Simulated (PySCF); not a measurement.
**BH3O (SMILES BO) at NEVPT2(8,8)/6-31G(d) (spherical functions)**

What is the vertical ionisation energy of BH3O at NEVPT2(8,8)/6-31G* (spherical functions)? Input form: a Python script.

Program for the calculation: PySCF 2.14.0.

1 further run of the same task is left out (set aside as unsound or not needed).

**1. The molecule**

The species is BH3O (5 atoms), meant as a singlet with charge 0. SMILES: `BO`. Geometry: relaxed at PBE0-D4/def2-TZVP.

Bond lengths: B1–O2 1.348 Å, B1–H3 1.196 Å, B1–H4 1.202 Å, O2–H5 0.961 Å. Angles: B1–O2–H5 113.5°, O2–B1–H3 116.8°, O2–B1–H4 120.7°, H3–B1–H4 122.5°.

**2. A single-point energy at NEVPT2(8,8)/6-31G(d) (spherical functions)**

input.py reads:

```python
import numpy
from pyscf import gto, scf, mp, mcscf, mrpt

mol = gto.M(
    atom='''
B       -0.226600      -0.352800       0.074700
O        0.413500       0.801800       0.345900
H       -0.820300      -0.865500       0.977800
H       -0.190600      -0.828900      -1.028100
H        0.874000       1.171800      -0.411700
''',
    basis='6-31g*',
    max_memory=1860,
    charge=0,
    verbose=3,
    spin=0,
)

mf = scf.RHF(mol)
mf.conv_tol = 1e-10
mf.kernel()
if not mf.converged:
    mf = mf.newton().run(mf.mo_coeff, mf.mo_occ)

pt = mp.MP2(scf.addons.convert_to_uhf(mf)).run()
noons, natorbs = mcscf.addons.make_natural_orbitals(pt)
print('natural occupations', numpy.round(noons[:40], 4))
cas = mcscf.CASSCF(mf, 8, 8)
cas.fix_spin_(ss=0.0)
cas.natorb = True
cas.kernel(natorbs)
e_pt2 = mrpt.NEVPT(cas).kernel()
etot = cas.e_tot + e_pt2
print(f'total energy: {etot:.8f} hartree')
```

The run is started by

```
OMP_NUM_THREADS=1 python input.py
```

Standard output:

```text
converged SCF energy = -101.319625047853
E(UMP2) = -101.577616107973  E_corr = -0.257991060120718
E(SCS-UMP2) = -101.574949539247  E_corr = -0.255324491393994
natural occupations [1.9999e+00 1.9998e+00 1.9874e+00 1.9811e+00 1.9804e+00 1.9686e+00
 1.9670e+00 1.9630e+00 2.7400e-02 2.3400e-02 2.1900e-02 1.3300e-02
 1.0100e-02 8.8000e-03 6.5000e-03 6.2000e-03 6.0000e-03 4.8000e-03
 4.5000e-03 4.2000e-03 3.4000e-03 2.8000e-03 1.9000e-03 1.8000e-03
 1.0000e-03 9.0000e-04 9.0000e-04 7.0000e-04 6.0000e-04 5.0000e-04
 4.0000e-04 3.0000e-04 3.0000e-04 2.0000e-04]
CASSCF energy = -101.445556891796
CASCI E = -101.445556891796  E(CI) = -24.0741033409691  S^2 = 0.0000000
Sr    (-1)',   E = -0.01685544917364
Si    (+1)',   E = -0.00076200115711
Sijrs (0)  ,   E = -0.03647714698924
Sijr  (+1) ,   E = -0.00320590905186
Srsi  (-1) ,   E = -0.01277811634587
Srs   (-2) ,   E = -0.04635956187817
Sij   (+2) ,   E = -0.00046668303058
Sir   (0)' ,   E = -0.00575357850981
Nevpt2 Energy = -0.122658446136280
total energy: -101.56821534 hartree
```

Wall time 3.3 s (1 thread of Arm Neoverse V2, shared host); peak memory 0.13 GiB.

**3. The doublet cation**

start.xyz reads:

```xyz
5

B     -0.226600    -0.352800     0.074700
O      0.413500     0.801800     0.345900
H     -0.820300    -0.865500     0.977800
H     -0.190600    -0.828900    -1.028100
H      0.874000     1.171800    -0.411700
```

input.py reads:

```python
import numpy
from pyscf import gto, scf, mp, mcscf, mrpt

mol = gto.M(
    atom='start.xyz',
    max_memory=1860,
    spin=1,
    charge=1,
    basis='6-31g*',
    verbose=4,
)

mf = mol.ROHF()
mf.conv_tol = 1e-10
mf.kernel()
if not mf.converged:
    mf = mf.newton().run(mf.mo_coeff, mf.mo_occ)

pt = mp.MP2(scf.addons.convert_to_uhf(mf)).run()
noons, natorbs = mcscf.addons.make_natural_orbitals(pt)
print('natural occupations', numpy.round(noons[:40], 4))
cas = mcscf.CASSCF(mf, 8, 7)
cas.fix_spin_(ss=0.75)
cas.natorb = True
cas.kernel(natorbs)
e_pt2 = mrpt.NEVPT(cas).kernel()
e_final = cas.e_tot + e_pt2
print('E = %.10f Eh' % e_final)
```

The run is started by

```
OMP_NUM_THREADS=1 python input.py
```

Standard output:

```text
PySCF version 2.14.0

[INPUT] num. atoms = 5
[INPUT] num. electrons = 15
[INPUT] charge = 1
[INPUT] spin (= nelec alpha-beta = 2S) = 1
[INPUT] symmetry False subgroup None
[INPUT] Mole.unit = angstrom
[INPUT] Symbol           X                Y                Z      unit          X                Y                Z       unit  Magmom
[INPUT]  1 B     -0.226600000000  -0.352800000000   0.074700000000 AA   -0.428211939826  -0.666695376747   0.141162541505 Bohr   0.0
[INPUT]  2 O      0.413500000000   0.801800000000   0.345900000000 AA    0.781401752508   1.515182406676   0.653656266487 Bohr   0.0
[INPUT]  3 H     -0.820300000000  -0.865500000000   0.977800000000 AA   -1.550142339981  -1.635557960811   1.847774204600 Bohr   0.0
[INPUT]  4 H     -0.190600000000  -0.828900000000  -1.028100000000 AA   -0.360181799342  -1.566393984652  -1.942827428665 Bohr   0.0
[INPUT]  5 H      0.874000000000   1.171800000000  -0.411700000000 AA    1.651620632870   2.214381072765  -0.778000245483 Bohr   0.0

nuclear repulsion = 30.4046879689809
number of shells = 18
number of NR pGTOs = 66
number of NR cGTOs = 34
basis = 6-31g*
ecp = {}

[... 49 lines left out ...]
converged SCF energy = -100.882874311564
[... 36 lines left out ...]
sorting_mo_energy = False
[... 26 lines left out ...]
1-step CASSCF converged in   6 macro ( 84 JK  19 micro) steps
[... 3 lines left out ...]
Natural orbital (expansion on meta-Lowdin AOs) in CAS space
[... 26 lines left out ...]
CASSCF energy = -100.990185336381
[... 7 lines left out ...]
Natural orbital (expansion on meta-Lowdin AOs) in CAS space
[... 34 lines left out ...]
Nevpt2 Energy = -0.151729465596668
E = -101.1419148020 Eh
```

Wall time 2.6 s (1 thread of Arm Neoverse V2, shared host); peak memory 0.13 GiB.

**4. Results**

Level: NEVPT2(8,8)/6-31G* (spherical functions).

| quantity | value |
| --- | --- |
| singlet BH3O: total energy | -101.56822 Eh |
| singlet BH3O: dipole moment (Hartree–Fock density) | 1.70 D |
| singlet BH3O: HOMO energy (Hartree–Fock orbitals) | -12.51 eV |
| singlet BH3O: LUMO energy (Hartree–Fock orbitals) | 4.05 eV |
| singlet BH3O: HOMO–LUMO gap (Hartree–Fock orbitals) | 16.56 eV |
| doublet cation: total energy | -101.14191 Eh |
| vertical ionisation energy (to the doublet cation) | 11.600 eV |

The vertical ionisation energy comes to 11.60 eV (1119 kJ/mol). Mulliken charges (doublet cation) of the mean-field density run from -0.53 on O2 to +0.56 on H5.
